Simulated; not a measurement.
Born–Oppenheimer molecular dynamics of H4NOSi (7 atoms, charge 0, multiplicity 2). It goes on from the last frame of an earlier run, with new velocities.

These are results of UKS PBE0-D4/def2-SVP, not measurements.

```yaml
ensemble: NVE (velocity Verlet)
time_step: 0.25 fs
steps_asked: 150
starting_velocities_drawn_for: 1000 K
seed: 831826
```

Frames 1.25 fs apart, positions in Å, forces in eV/Å.

Velocities at 15 fs (Å/ps):

```
N 0.72 -3.14 5.53
Si -1.05 2.98 -1.97
O -0.74 -3.38 -1.94
H 13.14 -20.96 15.65
H 23.26 8.10 -19.63
H -19.77 -6.17 15.29
H 14.50 33.09 -2.52
```

```xyz
7
Properties=species:S:1:pos:R:3:forces:R:3 time_fs=15 energy_less_start_eV=0.384 T=406
N -0.881 0.693 -0.499 1.34 -1.12 1.59
Si 0.448 0.197 0.711 -0.75 1.11 -2.28
O 1.132 -1.163 0.055 -0.24 -0.81 -1.54
H -0.611 0.864 -1.463 0.22 0.02 0.11
H -1.632 1.314 -0.249 -0.24 0.31 0.25
H 0.127 -0.229 2.077 -0.80 0.03 0.59
H 0.800 -1.447 -0.835 0.47 0.46 1.28
7
Properties=species:S:1:pos:R:3:forces:R:3 time_fs=16.25 energy_less_start_eV=0.313 T=516
N -0.879 0.689 -0.491 1.68 -1.54 1.66
Si 0.447 0.201 0.708 -0.81 0.74 -1.56
O 1.131 -1.167 0.052 0.05 -0.20 -0.34
H -0.593 0.839 -1.444 0.32 0.06 -0.36
H -1.607 1.328 -0.271 -0.73 0.73 0.47
H 0.096 -0.236 2.099 -0.59 0.19 0.02
H 0.821 -1.404 -0.831 0.08 0.02 0.12
7
Properties=species:S:1:pos:R:3:forces:R:3 time_fs=17.5 energy_less_start_eV=0.281 T=566
N -0.876 0.683 -0.482 1.39 -1.29 1.56
Si 0.445 0.205 0.704 -0.83 0.37 -0.83
O 1.130 -1.172 0.049 0.37 0.35 1.13
H -0.570 0.813 -1.430 0.29 0.06 -0.47
H -1.591 1.352 -0.287 -0.50 0.56 0.43
H 0.057 -0.240 2.122 -0.37 0.33 -0.50
H 0.843 -1.359 -0.825 -0.35 -0.38 -1.31
7
Properties=species:S:1:pos:R:3:forces:R:3 time_fs=18.75 energy_less_start_eV=0.250 T=613
N -0.871 0.675 -0.470 0.73 -0.52 1.12
Si 0.442 0.209 0.700 -0.80 0.04 -0.20
O 1.130 -1.176 0.046 0.31 0.53 1.42
H -0.543 0.789 -1.422 0.10 0.03 -0.16
H -1.582 1.383 -0.296 0.20 -0.09 0.25
H 0.013 -0.240 2.137 -0.16 0.43 -0.86
H 0.860 -1.321 -0.838 -0.37 -0.42 -1.56
7
Properties=species:S:1:pos:R:3:forces:R:3 time_fs=20 energy_less_start_eV=0.223 T=656
N -0.865 0.667 -0.458 0.19 0.23 0.46
Si 0.440 0.214 0.695 -0.70 -0.24 0.28
O 1.129 -1.180 0.045 -0.13 0.45 0.20
H -0.514 0.765 -1.417 -0.17 0.01 0.30
H -1.570 1.414 -0.301 0.78 -0.69 0.11
H -0.035 -0.233 2.140 0.00 0.46 -1.05
H 0.872 -1.288 -0.872 0.03 -0.23 -0.30
7
Properties=species:S:1:pos:R:3:forces:R:3 time_fs=21.25 energy_less_start_eV=0.228 T=648
N -0.859 0.659 -0.445 -0.02 0.60 -0.16
Si 0.436 0.219 0.691 -0.53 -0.48 0.61
O 1.129 -1.184 0.044 -0.53 0.45 -1.14
H -0.488 0.742 -1.407 -0.37 0.02 0.57
H -1.547 1.434 -0.305 0.93 -0.92 0.08
H -0.082 -0.219 2.127 0.13 0.45 -1.06
H 0.884 -1.258 -0.910 0.39 -0.13 1.10
7
Properties=species:S:1:pos:R:3:forces:R:3 time_fs=22.5 energy_less_start_eV=0.215 T=668
N -0.853 0.652 -0.432 0.06 0.49 -0.55
Si 0.433 0.223 0.687 -0.28 -0.69 0.79
O 1.128 -1.187 0.042 -0.68 0.57 -1.65
H -0.467 0.719 -1.390 -0.44 0.04 0.49
H -1.511 1.442 -0.307 0.62 -0.64 0.14
H -0.127 -0.199 2.098 0.21 0.39 -0.90
H 0.902 -1.231 -0.933 0.51 -0.16 1.68
7
Properties=species:S:1:pos:R:3:forces:R:3 time_fs=23.75 energy_less_start_eV=0.172 T=734
N -0.847 0.645 -0.420 0.30 -0.04 -0.68
Si 0.429 0.227 0.683 0.06 -0.87 0.85
O 1.126 -1.189 0.039 -0.59 0.76 -1.16
H -0.453 0.696 -1.365 -0.36 0.06 0.07
H -1.466 1.440 -0.307 -0.02 0.06 0.25
H -0.169 -0.172 2.057 0.22 0.28 -0.57
H 0.927 -1.206 -0.932 0.39 -0.25 1.24
7
Properties=species:S:1:pos:R:3:forces:R:3 time_fs=25 energy_less_start_eV=0.175 T=729
N -0.841 0.638 -0.409 0.39 -0.58 -0.67
Si 0.425 0.230 0.680 0.50 -1.01 0.78
O 1.124 -1.191 0.034 -0.38 0.91 0.25
H -0.444 0.674 -1.339 -0.21 0.08 -0.50
H -1.422 1.439 -0.304 -0.61 0.79 0.35
H -0.208 -0.142 2.007 0.16 0.12 -0.09
H 0.959 -1.185 -0.914 0.15 -0.31 -0.12
7
Properties=species:S:1:pos:R:3:forces:R:3 time_fs=26.25 energy_less_start_eV=0.246 T=620
N -0.834 0.631 -0.398 0.00 -0.49 -0.77
Si 0.422 0.233 0.678 1.04 -1.11 0.63
O 1.121 -1.192 0.030 -0.21 0.95 1.78
H -0.438 0.654 -1.321 -0.12 0.09 -0.89
H -1.385 1.450 -0.295 -0.70 0.92 0.33
H -0.245 -0.110 1.955 0.02 -0.06 0.49
H 0.992 -1.168 -0.898 -0.03 -0.29 -1.58
7
Properties=species:S:1:pos:R:3:forces:R:3 time_fs=27.5 energy_less_start_eV=0.303 T=532
N -0.828 0.623 -0.388 -0.73 0.34 -1.21
Si 0.419 0.235 0.675 1.59 -1.19 0.52
O 1.119 -1.192 0.028 -0.25 0.93 1.91
H -0.434 0.635 -1.316 -0.22 0.10 -0.81
H -1.359 1.473 -0.281 -0.29 0.28 0.20
H -0.282 -0.079 1.911 -0.12 -0.22 1.01
H 1.025 -1.156 -0.904 0.01 -0.25 -1.63
7
Properties=species:S:1:pos:R:3:forces:R:3 time_fs=28.75 energy_less_start_eV=0.346 T=465
N -0.822 0.615 -0.380 -1.38 1.34 -1.94
Si 0.417 0.237 0.673 2.01 -1.27 0.60
O 1.116 -1.192 0.027 -0.34 0.89 0.55
H -0.434 0.617 -1.322 -0.44 0.13 -0.35
H -1.337 1.500 -0.265 0.18 -0.54 0.03
H -0.320 -0.051 1.882 -0.16 -0.31 1.27
H 1.059 -1.147 -0.932 0.14 -0.24 -0.17
```

Of the whole run (38 fs, mean temperature of the second half 516 K): The conserved energy stayed within 0.074 meV per atom of its start (net change 0.015 meV per atom), so the integration is sound. A run of 0.037 ps of so small a system gives no equilibrium averages.

Time of the run: 5.7 min on 1 thread of AMD EPYC 7R43 64-Core Processor (Zen 3), with other jobs on the host, peak memory 0.17 GiB.
